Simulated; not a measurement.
System: C₇H₁₅, net charge 0, doublet state. It need not be the lowest isomer of its formula. 
Coordinates optimised at B3LYP-D3(BJ)/def2-TZVP:
```
C
H 1 1.0951
H 1 1.0961 2 106.18
C 1 1.5334 2 108.77 3 -116.39
H 4 1.0950 1 108.30 2 -62.28
C 4 1.5290 5 108.02 1 122.03
H 6 1.0908 4 112.16 5 -57.17
H 6 1.0920 7 107.56 4 -122.14
H 6 1.0939 7 107.75 8 -115.85
C 4 1.5296 5 107.47 6 119.31
H 10 1.0920 4 111.24 5 -59.71
H 10 1.0920 11 107.98 4 -122.39
H 10 1.0937 11 107.71 12 -116.08
C 1 1.5390 2 108.08 3 116.07
H 14 1.1026 1 107.32 2 -178.45
C 14 1.4881 15 107.57 1 -119.08
H 16 1.0820 14 120.87 15 -87.19
H 16 1.0821 17 117.92 14 -172.18
C 14 1.5330 15 107.04 16 -119.77
H 19 1.0904 14 111.71 15 -55.25
H 19 1.0916 20 107.70 14 -121.79
H 19 1.0927 20 108.10 21 -116.34
```
Charge 0, spin multiplicity 2.


Quantity: enthalpy of formation at 298 K (from the atomisation energy, B3LYP-D3(BJ)/def2-TZVP harmonic zero-point and thermal terms from the program, and the atoms' enthalpies of formation in the G2/97 table; no spin-orbit terms, and no core term in the frozen-core levels), in kcal/mol. Correlated levels leave the core frozen unless marked. UHF or UKS for open shells. No spin-orbit coupling. Non-relativistic. The coupled-cluster limit lacks core correlation, which all-electron functionals hold. CBS marks a two-point X^-3 extrapolation of the correlation energy; Hartree-Fock from the larger set. The bracket is a focal-point correction in the basis named.

```csv
level,program,enthalpy of formation at 298 K (kcal/mol),minus last row
HF/cc-pVQZ,unnamed code,494.4,490.6
PBE0/def2-TZVPD,unnamed code,-2.6,-6.4
BHLYP-D3(BJ)/def2-TZVPD,unnamed code + dftd3,41.0,37.2
wB97X-V/def2-TZVPD,unnamed code,3.4,-0.4
B2PLYP-D3(BJ)/def2-TZVPD,unnamed code + dftd3,22.6,18.8
CCSD/6-31G,unnamed code,265.5,261.7
"RI-MP2/CBS(cc-pVTZ,cc-pVQZ)+[CCSD(T)-MP2]/cc-pVTZ",unnamed code,3.8,0.0
```
